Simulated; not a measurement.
For SnS (Pnma, No. 62), LDA (plane waves, PAW) gives:

- equilibrium volume per atom: 22.71 Å³/atom
- formation enthalpy: -0.501 eV/atom

What does PBE-D3(BJ) (PAW) give for the same quantities?


- equilibrium volume per atom: 23.76 Å³/atom (grows by 4.6 %)
- formation enthalpy: -0.524 eV/atom (moves by -0.023 eV/atom)

Changes are worked out from the printed values.

Unless a cell is named, each level is at its own relaxed cell (LDA 22.71, PBE-D3(BJ) 23.76 Å³/atom).

Levels without +SOC leave out spin–orbit coupling, which shifts energies and cells of such heavy elements.

Caveats: the relaxation could not lower the start's symmetry, so the cell can be a saddle point above a distorted one (LDA, PBE-D3(BJ)). The program's density-functional and Hartree–Fock values are scalar-relativistic unless marked +SOC, with PAW data made under PBE.
